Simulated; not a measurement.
Pulling on the O1–H2 bond in H2O (SMILES O) (multiplicity 1 held, fragments rigid). Energies count from the point at 0.963 Å.
Geometry at that point (charge 0, multiplicity 1):
```xyz
3

O     -0.001     0.117     0.000
H     -0.763    -0.471     0.000
H      0.767    -0.464     0.000
```

Restricted levels (R-, RO-) in cc, def2 and unpolarised 6-31G sets keep to the state of the molecule at rest. U- levels take the lowest unrestricted solution at each point, which mixes spins at long bonds. Active spaces are followed from a long bond inwards. Levels need not reach the same state.

Frozen-core correlation.

The values were computed with an electronic-structure code. Values without a source in brackets are computed.

Energies in eV.

```json
[
 {"R (Å)": "0.770", "R-HF/cc-pVTZ": "1.33", "R-PBE/cc-pVTZ": "1.61", "U-PBE/cc-pVTZ": "1.61", "R-B3LYP/cc-pVTZ": "1.52", "FIC-MRCISD+Q on CASSCF(2,2)/cc-pVTZ": "1.51"},
 {"R (Å)": "0.866", "R-HF/cc-pVTZ": "0.19", "R-PBE/cc-pVTZ": "0.33", "U-PBE/cc-pVTZ": "0.33", "R-B3LYP/cc-pVTZ": "0.29", "FIC-MRCISD+Q on CASSCF(2,2)/cc-pVTZ": "0.28"},
 {"R (Å)": "0.963", "R-HF/cc-pVTZ": "0.00", "R-PBE/cc-pVTZ": "0.00", "U-PBE/cc-pVTZ": "0.00", "R-B3LYP/cc-pVTZ": "0.00", "FIC-MRCISD+Q on CASSCF(2,2)/cc-pVTZ": "0.00"},
 {"R (Å)": "1.059", "R-HF/cc-pVTZ": "0.31", "R-PBE/cc-pVTZ": "0.16", "U-PBE/cc-pVTZ": "0.16", "R-B3LYP/cc-pVTZ": "0.20", "FIC-MRCISD+Q on CASSCF(2,2)/cc-pVTZ": "0.22"},
 {"R (Å)": "1.155", "R-HF/cc-pVTZ": "0.88", "R-PBE/cc-pVTZ": "0.58", "U-PBE/cc-pVTZ": "0.58", "R-B3LYP/cc-pVTZ": "0.65", "FIC-MRCISD+Q on CASSCF(2,2)/cc-pVTZ": "0.68"},
 {"R (Å)": "1.300", "R-HF/cc-pVTZ": "1.92", "R-PBE/cc-pVTZ": "1.38", "U-PBE/cc-pVTZ": "1.38", "R-B3LYP/cc-pVTZ": "1.50", "FIC-MRCISD+Q on CASSCF(2,2)/cc-pVTZ": "1.55"},
 {"R (Å)": "1.444", "R-HF/cc-pVTZ": "2.99", "R-PBE/cc-pVTZ": "2.22", "U-PBE/cc-pVTZ": "2.22", "R-B3LYP/cc-pVTZ": "2.39", "FIC-MRCISD+Q on CASSCF(2,2)/cc-pVTZ": "2.42"},
 {"R (Å)": "1.685", "R-HF/cc-pVTZ": "4.62", "R-PBE/cc-pVTZ": "3.48", "U-PBE/cc-pVTZ": "3.48", "R-B3LYP/cc-pVTZ": "3.72", "FIC-MRCISD+Q on CASSCF(2,2)/cc-pVTZ": "3.61"},
 {"R (Å)": "1.925", "R-HF/cc-pVTZ": "5.98", "R-PBE/cc-pVTZ": "4.48", "U-PBE/cc-pVTZ": "4.39", "R-B3LYP/cc-pVTZ": "4.79", "FIC-MRCISD+Q on CASSCF(2,2)/cc-pVTZ": "4.39"},
 {"R (Å)": "2.214", "R-HF/cc-pVTZ": "7.27", "R-PBE/cc-pVTZ": "5.36", "U-PBE/cc-pVTZ": "4.90", "R-B3LYP/cc-pVTZ": "5.76", "FIC-MRCISD+Q on CASSCF(2,2)/cc-pVTZ": "4.89"},
 {"R (Å)": "2.599", "R-HF/cc-pVTZ": "8.55", "R-PBE/cc-pVTZ": "6.14", "U-PBE/cc-pVTZ": "5.18", "R-B3LYP/cc-pVTZ": "6.64", "FIC-MRCISD+Q on CASSCF(2,2)/cc-pVTZ": "5.14"},
 {"R (Å)": "3.081", "R-HF/cc-pVTZ": "9.64", "R-PBE/cc-pVTZ": "6.69", "U-PBE/cc-pVTZ": "5.29", "R-B3LYP/cc-pVTZ": "7.30", "FIC-MRCISD+Q on CASSCF(2,2)/cc-pVTZ": "5.23"}
]
```

Doubts at one or more of the structures used: a restricted determinant that unrestricted orbitals would lower (R-HF/cc-pVTZ, R-PBE/cc-pVTZ, R-B3LYP/cc-pVTZ); a spin-contaminated determinant (U-PBE/cc-pVTZ).
